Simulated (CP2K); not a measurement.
# C3H4Cl (SMILES C=[C]CCl) at PM6

Aim: the energy change on altering one bond length of C3H4Cl at PM6, from 2 runs. 

The results are computed with CP2K 2026.2.

7 further runs of the same task are left out: 1 that didn't finish, 6 set aside as unsound or not needed.

**1. Starting point**

C3H4Cl: 8 atoms, total charge 0, spin state doublet. SMILES: `C=[C]CCl`. The shape is that of a GFN2-xTB optimisation.

Bond lengths: C1–C2 1.286 Å, C2–C3 1.383 Å, C3–Cl4 1.970 Å, C1–H5 1.087 Å, C1–H6 1.081 Å, C3–H7 1.086 Å, C3–H8 1.086 Å. Angles: C1–C2–C3 160.4°, C2–C3–Cl4 111.2°, C2–C1–H5 123.0°, C2–C1–H6 122.5°, C2–C3–H7 114.8°, C2–C3–H8 114.7°, Cl4–C3–H7 100.9°, Cl4–C3–H8 100.8°, H5–C1–H6 114.5°, H7–C3–H8 112.6°.

**2. A single-point energy at PM6**

File calc.inp:

```
&GLOBAL
 PROJECT calc
 RUN_TYPE ENERGY
 PRINT_LEVEL MEDIUM
&END GLOBAL

&FORCE_EVAL
 METHOD Quickstep
 &DFT
  MULTIPLICITY 2
  UNRESTRICTED_KOHN_SHAM T
  # Quickstep
  &QS
   METHOD PM6
   EPS_DEFAULT 1.0E-10
   &SE
    &COULOMB
     CUTOFF [angstrom] 50
     RC_RANGE [angstrom] 0
    &END COULOMB
    &EXCHANGE
     CUTOFF [angstrom] 50
     RC_RANGE [angstrom] 0
    &END EXCHANGE
   &END SE
  &END QS
  # no periodic images
  &POISSON
   PERIODIC NONE
   POISSON_SOLVER ANALYTIC
  &END POISSON
  &SCF
   SCF_GUESS ATOMIC
   EPS_SCF 1.0E-07
   MAX_SCF 100
   ADDED_MOS 8
   &DIAGONALIZATION
    ALGORITHM STANDARD
   &END DIAGONALIZATION
   &MIXING
    METHOD DIRECT_P_MIXING
    ALPHA 0.4
   &END MIXING
  &END SCF
  # extra output
  &PRINT
   &MOMENTS
    PERIODIC F
    REFERENCE COM
    MAX_MOMENT 1
   &END MOMENTS
   &MO ON
    ENERGIES T
    OCCUPATION_NUMBERS T
    NDIGITS 6
    &EACH
     QS_SCF 0
    &END EACH
    ADD_LAST NUMERIC
   &END MO
   &HIRSHFELD OFF
   &END HIRSHFELD
  &END PRINT
 &END DFT
 # atoms, cell and kinds
 &SUBSYS
  &CELL
   ABC 14.6 16.4 14.4
   PERIODIC NONE
  &END CELL
  &COORD
   C      6.593600     9.445020     7.055870
   C      7.159690     8.367880     7.471260
   C      7.551640     7.043420     7.534050
   Cl     6.818770     6.011890     6.023970
   H      5.983900     9.485240     6.156740
   H      6.688770    10.388110     7.575760
   H      7.148010     6.488780     8.376030
   H      8.616100     6.877730     7.396960
  &END COORD
 &END SUBSYS
&END FORCE_EVAL
```

Launch:

```console
$ OMP_NUM_THREADS=1 cp2k.psmp calc.inp > calc.out
```

Standard output:

```text
CP2K| version string:                                       CP2K version 2026.2
 CP2K| Input file name                                                  calc.inp

 GLOBAL| Basis set file name                                           BASIS_SET
 GLOBAL| Potential file name                                           POTENTIAL
 GLOBAL| Coordinate file name                                      __STD_INPUT__
 GLOBAL| Method name                                                        CP2K
 GLOBAL| Project name                                                       calc
 GLOBAL| Run type                                                         ENERGY
 GLOBAL| FFT library                                                       FFTW3
 GLOBAL| Diagonalization library                                       ScaLAPACK
 GLOBAL| Global print level                                               MEDIUM
 GLOBAL| Total number of message passing processes                             1
 GLOBAL| Number of threads for this process                                    1
 GLOBAL| CPU model name                                                  UNKNOWN

 CELL| Volume [angstrom^3]:                                          3447.936000
 CELL| Vector a [angstrom]:      14.600     0.000     0.000   |a| =    14.600000
 CELL| Vector b [angstrom]:       0.000    16.400     0.000   |b| =    16.400000
 CELL| Vector c [angstrom]:       0.000     0.000    14.400   |c| =    14.400000
 CELL| Angle (b,c), alpha [degree]:                                    90.000000
 CELL| Angle (a,c), beta  [degree]:                                    90.000000
 CELL| Angle (a,b), gamma [degree]:                                    90.000000
 CELL| Numerically orthorhombic:                                             YES
 CELL| Periodicity                                                          NONE

 GENERATE|  Preliminary Number of Bonds generated:                             0
 GENERATE|  Achieved consistency in connectivity generation.

                                   2008 - 2015

 SEMIEMPIRICAL|                             Coulomb Integral cutoff/taper values
 SEMIEMPIRICAL| Cutoff [a.u.]                                             94.486
 SEMIEMPIRICAL| Taper  [a.u.]                                             94.486
 SEMIEMPIRICAL| Range  [a.u.]                                              0.000

 SEMIEMPIRICAL|                            Exchange Integral cutoff/taper values
 SEMIEMPIRICAL| Cutoff [a.u.]                                             94.486
 SEMIEMPIRICAL| Taper  [a.u.]                                             94.486
 SEMIEMPIRICAL| Range  [a.u.]                                              0.000

 ATOMIC KIND INFORMATION

  1. Atomic kind: C                                     Number of atoms:       3

     Orbital Basis Set                                             Carbon_STO-6G

       Number of orbital shell sets:                                           2
       Number of orbital shells:                                               2
       Number of primitive Cartesian functions:                               12
       Number of Cartesian basis functions:                                    4
       Number of spherical basis functions:                                    4
       Norm type:                                                              2

     AE Potential information for                                         Carbon
       Gaussian exponent of the core charge distribution:               3.373250
       Electronic configuration (s p d ...):                       2   2   0   0

  2. Atomic kind: Cl                                    Number of atoms:       1

     Orbital Basis Set                                           Chlorine_STO-6G

       Number of orbital shell sets:                                           3
       Number of orbital shells:                                               3
       Number of primitive Cartesian functions:                               18
       Number of Cartesian basis functions:                                   10
       Number of spherical basis functions:                                    9
       Norm type:                                                              2

     AE Potential information for                                       Chlorine
       Gaussian exponent of the core charge distribution:               2.040608
       Electronic configuration (s p d ...):                       2   5   0   0

  3. Atomic kind: H                                     Number of atoms:       4

     Orbital Basis Set                                           Hydrogen_STO-6G

       Number of orbital shell sets:                                           1
       Number of orbital shells:                                               1
       Number of primitive Cartesian functions:                                6
       Number of Cartesian basis functions:                                    1
       Number of spherical basis functions:                                    1
       Norm type:                                                              2

     AE Potential information for                                       Hydrogen
       Gaussian exponent of the core charge distribution:              12.500000
       Electronic configuration (s p d ...):                       1   0   0   0

 MOLECULE KIND INFORMATION

 All atoms are their own molecule, skipping detailed information

 TOTAL NUMBERS AND MAXIMUM NUMBERS

  Total number of            - Atomic kinds:                                   3
                             - Atoms:                                          8
                             - Shell sets:                                    13
                             - Shells:                                        13
                             - Primitive Cartesian functions:                 78
                             - Cartesian basis functions:                     26
                             - Spherical basis functions:                     25

  Maximum angular momentum of the orbital basis functions:                     2

 MODULE QUICKSTEP: ATOMIC COORDINATES IN ANGSTROM

   Atom Kind Element         X             Y             Z       Z(eff)     Mass
      1    1 C     6      6.593600      9.445020      7.055870   4.0000  12.0107
      2    1 C     6      7.159690      8.367880      7.471260   4.0000  12.0107
      3    1 C     6      7.551640      7.043420      7.534050   4.0000  12.0107
      4    2 Cl   17      6.818770      6.011890      6.023970   7.0000  35.4530
      5    3 H     1      5.983900      9.485240      6.156740   1.0000   1.0079
      6    3 H     1      6.688770     10.388110      7.575760   1.0000   1.0079
      7    3 H     1      7.148010      6.488780      8.376030   1.0000   1.0079
      8    3 H     1      8.616100      6.877730      7.396960   1.0000   1.0079

 SCF PARAMETERS         Density guess:                                    ATOMIC
                        --------------------------------------------------------
                        max_scf:                                             100
                        max_scf_history:                                       0
                        max_diis:                                              4
                        --------------------------------------------------------
                        eps_scf:                                        1.00E-07
                        eps_scf_history:                                0.00E+00
                        eps_diis:                                       1.00E-01
                        eps_eigval:                                     1.00E-05
                        --------------------------------------------------------
                        level_shift [a.u.]:                             0.000000
                        added MOs                                         8    8
                        --------------------------------------------------------
                        Mixing method:                           DIRECT_P_MIXING
                        --------------------------------------------------------
                        No outer SCF

 PW_GRID| Information for grid number                                          1
 PW_GRID| Cutoff [a.u.]                                                      1.0
 PW_GRID| spherical cutoff:                                                   NO
 PW_GRID|   Bounds   1             -7       7                Points:          15
 PW_GRID|   Bounds   2             -7       7                Points:          15
 PW_GRID|   Bounds   3             -7       7                Points:          15
 PW_GRID| Volume element (a.u.^3)   6.894         Volume (a.u.^3)     23267.8257
 PW_GRID| Grid span                                                    FULLSPACE

 POISSON| Solver                                                        ANALYTIC
 POISSON| Periodicity                                                       NONE

 Extrapolation method: initial_guess

 Spin 1

 Number of electrons:                                                         12
 Number of occupied orbitals:                                                 12
 Number of molecular orbitals:                                                20

 Spin 2

 Number of electrons:                                                         11
 Number of occupied orbitals:                                                 11
 Number of molecular orbitals:                                                19

 Number of orbital functions:                                                 25
 Number of independent orbital functions:                                     25

 SCF WAVEFUNCTION OPTIMIZATION

  Step     Update method      Time    Convergence         Total energy    Change
  ------------------------------------------------------------------------------
     1 P_Mix/Diag. 0.40E+00    0.0     0.37714705       -19.5651323598 -1.96E+01
     2 P_Mix/Diag. 0.40E+00    0.0     0.23414882       -21.2600901956 -1.69E+00
     3 P_Mix/Diag. 0.40E+00    0.0     0.14439534       -22.5194702674 -1.26E+00
     4 P_Mix/Diag. 0.40E+00    0.0     0.08900188       -23.3654771635 -8.46E-01
     5 DIIS/Diag.  0.56E-02    0.0     0.10342519       -23.9071210125 -5.42E-01
     6 P_Mix/Diag. 0.40E+00    0.0     0.00733011       -24.7770923713 -8.70E-01
     7 DIIS/Diag.  0.85E-03    0.0     0.00667397       -24.7771864656 -9.41E-05
     8 DIIS/Diag.  0.20E-02    0.0     0.00261564       -24.7774490890 -2.63E-04
     9 DIIS/Diag.  0.22E-02    0.0     0.00146286       -24.7773901336  5.90E-05
    10 DIIS/Diag.  0.21E-02    0.0     0.00078269       -24.7773862919  3.84E-06
    11 DIIS/Diag.  0.21E-02    0.0     0.02005535       -24.7774017254 -1.54E-05
    12 DIIS/Diag.  0.12E-02    0.0     0.00715429       -24.7777511836 -3.49E-04
    13 DIIS/Diag.  0.83E-03    0.0     0.01354590       -24.7778157709 -6.46E-05
    14 DIIS/Diag.  0.25E-03    0.0     0.00247338       -24.7778755361 -5.98E-05
    15 DIIS/Diag.  0.94E-04    0.0     0.00133797       -24.7778800994 -4.56E-06
    16 DIIS/Diag.  0.40E-04    0.0     0.00037326       -24.7778811378 -1.04E-06
    17 DIIS/Diag.  0.21E-04    0.0     0.00018690       -24.7778813227 -1.85E-07
    18 DIIS/Diag.  0.71E-05    0.0     0.00002805       -24.7778813502 -2.75E-08
    19 DIIS/Diag.  0.38E-05    0.0     0.00006124       -24.7778813522 -2.05E-09
    20 DIIS/Diag.  0.15E-05    0.0     0.00002372       -24.7778813535 -1.31E-09
    21 DIIS/Diag.  0.83E-06    0.0     0.00000384       -24.7778813536 -9.24E-11
    22 DIIS/Diag.  0.62E-06    0.0     0.00000199       -24.7778813537 -3.56E-11
    23 DIIS/Diag.  0.49E-06    0.0     0.00000590       -24.7778813537 -1.35E-11
    24 DIIS/Diag.  0.25E-06    0.0     0.00000094       -24.7778813537 -1.70E-11
    25 DIIS/Diag.  0.16E-06    0.0     0.00000231       -24.7778813537 -1.39E-12
    26 DIIS/Diag.  0.10E-06    0.0     0.00000036       -24.7778813537 -2.30E-12
    27 DIIS/Diag.  0.91E-07    0.0     0.00000120       -24.7778813537 -1.49E-13
    28 DIIS/Diag.  0.11E-06    0.0     0.00000028       -24.7778813537  3.27E-13
    29 DIIS/Diag.  0.82E-07    0.0     0.00000038       -24.7778813537 -3.34E-13
    30 DIIS/Diag.  0.68E-07    0.0     0.00000006       -24.7778813537 -2.20E-13

  *** SCF run converged in    30 steps ***

  Core-core repulsion energy [eV]:                           1275.88915585119503
  Core Hamiltonian energy [eV]:                             -1072.27784712798075
  Two-electron integral energy [eV]:                        -1755.70349878111801
  Electronic energy [eV]:                                   -1950.12959651853976

  Total energy [eV]:                                         -674.24044066734473

  Atomic reference energy [eV]:                               676.02797236160268
  Heat of formation [kcal/mol]:                                41.22146340243962

 MO| ALPHA EIGENVALUES AND OCCUPATION NUMBERS
 MO|
 MO|  Index      Eigenvalue [a.u.]        Eigenvalue [eV]             Occupation
 MO|      1              -1.044331             -28.417687               1.000000
 MO|      2              -0.980349             -26.676644               1.000000
 MO|      3              -0.936741             -25.490031               1.000000
 MO|      4              -0.704946             -19.182554               1.000000
 MO|      5              -0.593655             -16.154176               1.000000
 MO|      6              -0.592897             -16.133548               1.000000
 MO|      7              -0.565804             -15.396310               1.000000
 MO|      8              -0.508108             -13.826310               1.000000
 MO|      9              -0.415296             -11.300780               1.000000
 MO|     10              -0.402910             -10.963731               1.000000
 MO|     11              -0.394649             -10.738943               1.000000
 MO|     12              -0.350131              -9.527539               1.000000
 MO|     13               0.000754               0.020523               0.000000
 MO|     14               0.022201               0.604115               0.000000
 MO|     15               0.137451               3.740228               0.000000
 MO|     16               0.174354               4.744414               0.000000
 MO|     17               0.176415               4.800486               0.000000
 MO|     18               0.195943               5.331887               0.000000
 MO|     19               0.201239               5.475979               0.000000
 MO|     20               0.219453               5.971631               0.000000
 MO| Sum:                                                              12.000000
 MO| E(Fermi):           -0.350131 a.u.         -9.527539 eV
 MO| Band gap:            0.350885 a.u.          9.548062 eV

 MO| BETA EIGENVALUES AND OCCUPATION NUMBERS
 MO|
 MO|  Index      Eigenvalue [a.u.]        Eigenvalue [eV]             Occupation
 MO|      1              -1.034735             -28.156584               1.000000
 MO|      2              -0.964506             -26.245545               1.000000
 MO|      3              -0.907503             -24.694422               1.000000
 MO|      4              -0.696493             -18.952543               1.000000
 MO|      5              -0.589402             -16.038452               1.000000
 MO|      6              -0.574514             -15.633323               1.000000
 MO|      7              -0.554387             -15.085648               1.000000
 MO|      8              -0.493237             -13.421661               1.000000
 MO|      9              -0.410390             -11.167281               1.000000
 MO|     10              -0.396142             -10.779580               1.000000
 MO|     11              -0.390175             -10.617195               1.000000
 MO|     12              -0.046924              -1.276880               0.000000
 MO|     13               0.031871               0.867249               0.000000
 MO|     14               0.041207               1.121291               0.000000
 MO|     15               0.145599               3.961955               0.000000
 MO|     16               0.176727               4.808994               0.000000
 MO|     17               0.176751               4.809647               0.000000
 MO|     18               0.202584               5.512586               0.000000
 MO|     19               0.206493               5.618957               0.000000
 MO| Sum:                                                              11.000000
 MO| E(Fermi):           -0.390175 a.u.        -10.617195 eV
 MO| Band gap:            0.343250 a.u.          9.340315 eV

 POPULATION ANALYSIS

 # Atom  Element  Kind  Atomic population (alpha,beta)   Net charge  Spin moment
      1     C        1           2.059069     2.293649    -0.352718    -0.234581
      2     C        1           2.505989     1.509959    -0.015949     0.996030
      3     C        1           1.988625     2.113512    -0.102137    -0.124887
      4     Cl       2           3.750970     3.510607    -0.261578     0.240363
      5     H        3           0.432680     0.371294     0.196026     0.061386
      6     H        3           0.426850     0.387756     0.185393     0.039094
      7     H        3           0.417890     0.406585     0.175525     0.011306
      8     H        3           0.417926     0.406637     0.175436     0.011289
 # Total charge and spin        12.000000    11.000000     0.000000

 SE_DIPOLE| Dipole type                                             non-periodic
 SE_DIPOLE| Moment [a.u.]          -0.29303958      -0.65011794      -0.69874795
 SE_DIPOLE| Moment [Debye]         -0.74483226      -1.65243483      -1.77603997
 SE_DIPOLE| Derivative [a.u.]       0.00000000       0.00000000       0.00000000

 ENERGY| Total FORCE_EVAL ( QS ) energy [hartree]            -24.777881353685494

 MEMORY| Estimated peak process memory [MiB]                                 138

 -------------------------------------------------------------------------------
 ----                             MULTIGRID INFO                            ----
 -------------------------------------------------------------------------------
 total grid count     :          1332              cutoff [a.u.]            1.00

 -------------------------------------------------------------------------------
 -                                                                             -
 -                                T I M I N G                                  -
 -                                                                             -
 -------------------------------------------------------------------------------
 SUBROUTINE                       CALLS  ASD         SELF TIME        TOTAL TIME
                                MAXIMUM       AVERAGE  MAXIMUM  AVERAGE  MAXIMUM
 CP2K                                 1  1.0    0.004    0.004    0.129    0.129
 qs_energies                          1  2.0    0.000    0.000    0.117    0.117
 scf_env_do_scf                       1  3.0    0.000    0.000    0.115    0.115
 scf_env_do_scf_inner_loop           30  4.0    0.002    0.002    0.114    0.114
 qs_scf_new_mos                      30  5.0    0.001    0.001    0.081    0.081
 calculate_dm_sparse                 60  6.0    0.000    0.000    0.052    0.052
 cp_dbcsr_plus_fm_fm_t               60  7.0    0.001    0.001    0.052    0.052
 dbcsr_multiply_generic              60  8.0    0.002    0.002    0.039    0.039
 qs_ks_update_qs_env                 30  5.0    0.000    0.000    0.026    0.026
 rebuild_ks_matrix                   30  6.0    0.000    0.000    0.025    0.025
 build_se_fock_matrix                30  7.0    0.001    0.001    0.025    0.025
 make_m2s                           120  9.0    0.001    0.001    0.020    0.020
 build_fock_matrix_coulomb           30  8.0    0.004    0.004    0.017    0.017
 dbcsr_finalize                    1039 10.3    0.003    0.003    0.013    0.013
 dbcsr_complete_redistribute        180  8.3    0.006    0.006    0.012    0.012
 -------------------------------------------------------------------------------

 -------------------------------------------------------------------------------
```

It took 0.56 s on 1 thread of Arm Neoverse N1, shared host; peak memory 0.14 GiB.

(Part 1 of 2 ends here.)
